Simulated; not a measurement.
Input file:

```yaml
crystal:
  periodic: [false, false, false]
  atoms:
    - {symbol: Br, position_ang: [0.000000, 0.000000, 0.000000]}
    - {symbol: Be, position_ang: [0.000000, 0.000000, 5.146000]}
basis:
  gaussian: {orbitals: 6-31G}
total_charge: 1
magnetization: {spin_polarized: true, initial_magnetization: 0}
correlation: {method: ccsdt_q, electrons: outside_noble_gas}
```

```sh
$ dft run in.yaml --threads 1 --pin off --events-out ev --progress --plain --max-ram 2393MiB
```

Log:

```
592 factors; integrals over basis functions are off by at most 1.2e-7 eV
mean field evaluation 1: about -70363.8441 eV, gradient 2.3e1 eV
mean field evaluation 2: about -70363.8527 eV, gradient 2.2e1 eV
mean field evaluation 4: about -70366.2762 eV, gradient 1.0e1 eV
mean field evaluation 8: about -70366.2762 eV, gradient 1.0e1 eV
mean field evaluation 16: about -70373.5166 eV, gradient 1.2e-6 eV
mean field evaluation 32: about -70377.2279 eV, gradient 5.8e-1 eV
mean field evaluation 64: about -70187.4863 eV, gradient 6.1e1 eV
mean field evaluation 96: about -70376.4078 eV, gradient 4.4e0 eV
mean field evaluation 128: about -70372.9040 eV, gradient 1.8e-6 eV
mean field evaluation 160: about -70377.2616 eV, gradient 2.3e-6 eV
...
mean field -70377.26163124 eV, -2586.3166615269 hartree, gradient 3.1e-6 eV, S^2 1.000694; 15 other end points of the search recorded, 0 dependent functions left out
determinant -70377.26163124 eV, -2586.3166615269 hartree, with singles and doubles -70378.06536298 eV, -2586.3461981234 hartree
determinant -70377.16234052 eV, -2586.3130126603 hartree, with singles and doubles -70377.96355548 eV, -2586.3424567668 hartree
determinant -70373.51661521 eV, -2586.1790347261 hartree, with singles and doubles -70376.97748917 eV, -2586.3062194985 hartree
determinant -70372.90404362 eV, -2586.1565231354 hartree, with no singles and doubles
determinant -70377.26163124 eV, -2586.3166615269 hartree, with singles and doubles -70378.08636433 eV, -2586.3469699087 hartree
determinant -70377.16234052 eV, -2586.3130126603 hartree, with singles and doubles -70377.98415619 eV, -2586.3432138289 hartree
determinant -70373.51661521 eV, -2586.1790347261 hartree, with singles and doubles -70376.97751155 eV, -2586.3062203207 hartree
determinant -70377.26163124 eV, -2586.3166615269 hartree, with singles and doubles -70378.08632698 eV, -2586.3469685364 hartree
determinant -70377.16234052 eV, -2586.3130126603 hartree, with singles and doubles -70377.98411325 eV, -2586.3432122508 hartree
15 core orbitals not correlated: weight in the atoms' cores, before any rotation towards them, 1.000 or more for the frozen orbitals, at most 0.000 for the correlated occupied ones
reference -70377.26163124 eV, -2586.3166615269 hartree; 4, 4 occupied and 19, 19 virtual orbitals, 592 factors
second order -0.68897686 eV of doubles, -0.00000000 eV of singles
...
cycle  24  -0.83579808 eV  change   -1.1e-6 eV  update   2.9e-5
cycle  25  -0.83579875 eV  change   -6.7e-7 eV  update   2.5e-5
cycle  26  -0.83579924 eV  change   -4.9e-7 eV  update   1.3e-5
cycle  27  -0.83579947 eV  change   -2.3e-7 eV  update   2.7e-5
cycle  28  -0.83579958 eV  change   -1.0e-7 eV  update   2.1e-5
cycle  29  -0.83579958 eV  change   -5.4e-9 eV  update   7.1e-6
cycle  30  -0.83579954 eV  change    3.7e-8 eV  update   4.0e-6
cycle  31  -0.83579954 eV  change    5.3e-9 eV  update   2.3e-6
cycle  32  -0.83579954 eV  change   -5.4e-9 eV  update   1.6e-6
cycle  33  -0.83579956 eV  change   -1.2e-8 eV  update   9.1e-7
perturbative correction 0.00045452 eV, 0.0000167033 hartree
Total energy: -70378.09697628 eV, -2586.3473598908 hartree
```

The determinant's ⟨S²⟩ is 1.00 against 0.00 for a pure state.

Ran on 1 thread of Arm Neoverse V2, shared host: 12 s wall, 0.2 GiB peak host memory.
